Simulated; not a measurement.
Process, species as SMILES: F[C](F)F -> F[C-](F)F (an electron is taken up)

Wanted: adiabatic electron affinity (0 K, with zero-point energies), in eV. Positive where the reaction releases energy. Terms: 6-311+G** with 5d; 6-31G* and kin with 6d, 5d where marked; frozen cores in correlated levels; spin-orbit terms left out; open shells spin-unrestricted; no dispersion term unless named; non-relativistic; LANL2DZ all-electron up to Ne. CBS(X,Y): correlation extrapolated as X^-3; Hartree-Fock from the larger set. [CCSD(T)-MP2]/basis is that difference in the basis named. Ab initio and DFT rows: single points at B3LYP-D3(BJ) geometries, with unscaled harmonic terms from B3LYP/6-31G* at its own minima. Sets without +, aug- or the D of def2-TZVPD hold no diffuse functions, which anions need.

Coupled cluster is a level with limits of its own, used here on species with T1 under 0.025 (0.045 for open shells) and stable references: RI-MP2/CBS(aug-cc-pVTZ,aug-cc-pVQZ)+[CCSD(T)-MP2]/aug-cc-pVTZ.

Value to compare with, RI-MP2/CBS(aug-cc-pVTZ,aug-cc-pVQZ)+[CCSD(T)-MP2]/aug-cc-pVTZ: 1.81 eV.

| level | program | adiabatic electron affinity (0 K, with zero-point energies) (eV) | difference |
|---|---|---|---|
| PBE/STO-3G | unnamed code | -4.18 | -5.99 |
| PBE/3-21G | unnamed code | 0.33 | -1.48 |
| PBE/LANL2DZ | unnamed code | 2.11 | 0.30 |
| PBE/6-31G* | unnamed code | 0.44 | -1.37 |
| PBE/def2-SVP | unnamed code | 0.67 | -1.14 |
| PBE/6-311+G** | unnamed code | 1.87 | 0.06 |
| PBE/def2-TZVPD | unnamed code | 1.71 | -0.10 |

Among the 6 habitual levels, PBE/STO-3G lies farthest from RI-MP2/CBS(aug-cc-pVTZ,aug-cc-pVQZ)+[CCSD(T)-MP2]/aug-cc-pVTZ (-5.99 eV) and PBE/6-311+G** nearest (0.06); 2 of 6 lie above it, and their mean absolute difference is 1.72 eV, the median 1.25. One case shows no general order.

The sets are all those run for this method; runs whose electronic state is in doubt are left out.
